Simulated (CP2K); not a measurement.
# C3H4O (SMILES OC1C=C1) at GFN1-xTB

Aim: the vertical ionisation energy of C3H4O at GFN1-xTB, from 2 runs. 

Program for the calculation: CP2K 2026.2.

1 further run of the same task is left out (set aside as unsound or not needed).

### 1 The structure to begin with

C3H4O: 8 atoms, total charge 0, spin state singlet. SMILES: `OC1C=C1`. The shape is that of a PBE0-D4/def2-TZVP optimisation. This is one conformer, not always the lowest.

Bond lengths: O1–C2 1.406 Å, C2–C3 1.467 Å, C2–C4 1.481 Å, C3–C4 1.296 Å, O1–H5 0.961 Å, C2–H6 1.092 Å, C3–H7 1.078 Å, C4–H8 1.078 Å. Some angles: O1–C2–C3 117.2°, O1–C2–C4 120.1°, C3–C2–C4 52.2°, C2–C3–C4 64.5°, C2–C4–C3 63.4°, O1–C2–H6 112.4°, C3–C2–H6 121.0°, C4–C2–H6 121.3°, C2–O1–H5 108.3°, C2–C3–H7 146.1°.

### 2 Energy and gradient at GFN1-xTB

Contents of job.py:

```python
import numpy as np
from ase import Atoms
from ase.calculators.cp2k import CP2K

atoms = Atoms(['O', 'C', 'C', 'C', 'H', 'H', 'H', 'H'],
              positions=[(-0.597200, 0.916700, -1.111900),
                         (-0.057900, 0.464200, 0.105400),
                         (1.028700, -0.519500, 0.034500),
                         (-0.111200, -0.974700, 0.451300),
                         (-1.441500, 1.337200, -0.929800),
                         (-0.069800, 1.234900, 0.878700),
                         (2.052300, -0.702700, -0.248500),
                         (-0.711100, -1.813300, 0.764600)])
atoms.set_cell([13.5, 13.2, 12.0])
atoms.center()
inp = """
&FORCE_EVAL
 METHOD QUICKSTEP
 &DFT
  &QS
   METHOD XTB
   EPS_DEFAULT 1.0E-10
   &XTB
    GFN_TYPE 1
    CHECK_ATOMIC_CHARGES F
   &END XTB
  &END QS
  &POISSON
   PERIODIC NONE
   POISSON_SOLVER ANALYTIC
  &END POISSON
  &SCF
   SCF_GUESS ATOMIC
   EPS_SCF 1.0E-07
   MAX_SCF 150
   ADDED_MOS 2
   &DIAGONALIZATION
    ALGORITHM STANDARD
   &END DIAGONALIZATION
   &MIXING
    METHOD BROYDEN_MIXING
    ALPHA 0.3
    NBUFFER 8
   &END MIXING
  &END SCF
  &PRINT
   &MOMENTS
    PERIODIC F
    REFERENCE COM
    MAX_MOMENT 1
   &END MOMENTS
   &MO ON
    ENERGIES T
    OCCUPATION_NUMBERS T
    NDIGITS 6
    &EACH
     QS_SCF 0
    &END EACH
    ADD_LAST NUMERIC
   &END MO
   &HIRSHFELD OFF
   &END HIRSHFELD
  &END PRINT
 &END DFT
 &SUBSYS
 &END SUBSYS
&END FORCE_EVAL
"""
cp2k = CP2K(command="cp2k.psmp -s", label="run", inp=inp, basis_set=None, basis_set_file=None, potential_file=None, pseudo_potential=None, xc=None, cutoff=None, max_scf=None, charge=None, uks=False,
            force_eval_method=None, print_level="LOW", poisson_solver=None, stress_tensor=False)
atoms.calc = cp2k
e = atoms.get_potential_energy()
f = atoms.get_forces()
print(f"energy = {e:.6f} eV")
print("forces (eV/angstrom):")
for s, v in zip(atoms.get_chemical_symbols(), f):
    print(f"{s:2s} {v[0]:10.5f} {v[1]:10.5f} {v[2]:10.5f}")
```

Launch:

```bash
OMP_NUM_THREADS=1 python job.py
```

Output:

```text
energy = -356.126750 eV
forces (eV/angstrom):
O    -0.00984    0.00143   -0.04618
C    -0.05472    0.51698   -0.05424
C     1.27627   -0.12093   -0.30736
C    -0.86137   -0.80174    0.37506
H    -0.24192    0.08526   -0.09956
H     0.00431    0.04319    0.11387
H    -0.23920    0.05459    0.09047
H     0.12645    0.22123   -0.07206
```

run.out:

```text
CP2K| version string:                                       CP2K version 2026.2
 CP2K| Input file name                                                   run.inp

[... 16 lines left out ...]
 *** WARNING in qs_kind_types.F:2330 :: Information provided in the input ***
[... 50 lines left out ...]
  Step     Update method      Time    Convergence         Total energy    Change
[... 49 lines left out ...]
  Repulsive potential energy:                                   0.17472081176928
[... 2 lines left out ...]
  Dispersion energy:                                           -0.00182363047299
[... 5 lines left out ...]
 TB_DIPOLE| Ref. Point [Bohr]      12.19868940      13.00132660      11.21420238
[... 2 lines left out ...]
 TB_DIPOLE| Derivative [a.u.]       0.00000000       0.00000000       0.00000000
[... 39 lines left out ...]
 -------------------------------------------------------------------------------
```

Run time: 1.3 s. Hardware: 1 thread of Arm Neoverse N1, shared host; peak memory 0.15 GiB.

### 3 The doublet cation

Contents of job.py:

```python
import numpy as np
from ase import Atoms
from ase.calculators.cp2k import CP2K

atoms = Atoms(['O', 'C', 'C', 'C', 'H', 'H', 'H', 'H'],
              positions=[(-0.597200, 0.916700, -1.111900),
                         (-0.057900, 0.464200, 0.105400),
                         (1.028700, -0.519500, 0.034500),
                         (-0.111200, -0.974700, 0.451300),
                         (-1.441500, 1.337200, -0.929800),
                         (-0.069800, 1.234900, 0.878700),
                         (2.052300, -0.702700, -0.248500),
                         (-0.711100, -1.813300, 0.764600)])
atoms.set_cell([13.5, 13.2, 12.0])
atoms.center()
template = """
&FORCE_EVAL
 METHOD QS
 &DFT
  CHARGE 1
  MULTIPLICITY 2
  UKS T
  &QS
   METHOD XTB
   EPS_DEFAULT 1.0E-10
   &XTB
    GFN_TYPE 1
    CHECK_ATOMIC_CHARGES F
   &END XTB
  &END QS
  &POISSON
   PERIODIC NONE
   POISSON_SOLVER ANALYTIC
  &END POISSON
  &SCF
   SCF_GUESS ATOMIC
   EPS_SCF 1.0E-07
   MAX_SCF 40
   &OT
    MINIMIZER DIIS
    PRECONDITIONER FULL_SINGLE_INVERSE
   &END OT
   &OUTER_SCF
    EPS_SCF 1.0E-07
    MAX_SCF 10
   &END OUTER_SCF
  &END SCF
  &PRINT
   &MOMENTS
    PERIODIC F
    REFERENCE COM
    MAX_MOMENT 1
   &END MOMENTS
   &MO_CUBES
    NLUMO 1
    NHOMO -1
    WRITE_CUBE F
   &END MO_CUBES
   &HIRSHFELD OFF
   &END HIRSHFELD
  &END PRINT
 &END DFT
 &SUBSYS
 &END SUBSYS
&END FORCE_EVAL
"""
cp2k = CP2K(command="cp2k.psmp -s", label="qs", inp=template, basis_set=None, basis_set_file=None, potential_file=None, pseudo_potential=None, xc=None, cutoff=None, max_scf=None, charge=None, uks=False,
            force_eval_method=None, print_level="LOW", poisson_solver=None, stress_tensor=False)
atoms.calc = cp2k
print("E / eV:", round(atoms.get_potential_energy(), 6))
forces = atoms.get_forces()
print(np.array2string(forces, precision=5, suppress_small=True))
print("largest force / (eV/A): %.4f" % np.linalg.norm(forces, axis=1).max())
```

Launch:

```bash
OMP_NUM_THREADS=1 python job.py
```

Output:

```text
E / eV: -340.636968
[[ 1.36462 -1.37911  2.2672 ]
 [-1.27709  3.61129 -2.80826]
 [ 0.40504 -1.33903  0.18177]
 [ 1.08331 -2.31379  0.2585 ]
 [-0.46022  0.77957 -0.22743]
 [-0.67128 -0.10638  0.35891]
 [-0.10866  0.28444 -0.30114]
 [-0.33572  0.463    0.27045]]
largest force / (eV/A): 4.7496
```

qs.out:

```text
CP2K| version string:                                       CP2K version 2026.2
 CP2K| Input file name                                                    qs.inp

[... 22 lines left out ...]
 *** WARNING in qs_kind_types.F:2330 :: Information provided in the input ***
[... 75 lines left out ...]
  Core Hamiltonian energy:                                    -12.85219943149297
[... 2 lines left out ...]
  DFTB3 3rd order energy:                                       0.00126997183335
[... 5 lines left out ...]
  outer SCF iter =    1 RMS gradient =   0.75E-07 energy =        -12.5181787822
[... 3 lines left out ...]
 TB_DIPOLE| Ref. Point [Bohr]      12.19868940      13.00132660      11.21420238
[... 2 lines left out ...]
 TB_DIPOLE| Derivative [a.u.]       0.00000000       0.00000000       0.00000000
[... 41 lines left out ...]
 -------------------------------------------------------------------------------
```

It took 2.1 s on 1 thread of Arm Neoverse N1, shared host; peak memory 0.15 GiB.

### 4 What came out

Level: GFN1-xTB.

| quantity | value |
| --- | --- |
| singlet C3H4O: total energy | -13.08742 Eh |
| singlet C3H4O: dipole moment (from atomic charges alone) | 1.74 D |
| singlet C3H4O: HOMO energy | -11.72 eV |
| singlet C3H4O: LUMO energy | -6.70 eV |
| singlet C3H4O: HOMO–LUMO gap | 5.01 eV |
| singlet C3H4O: dispersion energy | -4.79 kJ/mol |
| doublet cation: total energy | -12.51818 Eh |
| doublet cation: HOMO energy (highest over α and β) | -19.25 eV |
| doublet cation: dispersion energy | -4.79 kJ/mol |
| vertical ionisation energy (to the doublet cation) | 15.490 eV |

In words: The vertical ionisation energy comes to 15.49 eV (357 kcal/mol). No empirical shift is applied, and without it xTB methods put this difference several eV too high. The dipole (singlet C3H4O) comes from point charges on the atoms alone, without atomic dipoles, so it is partial.
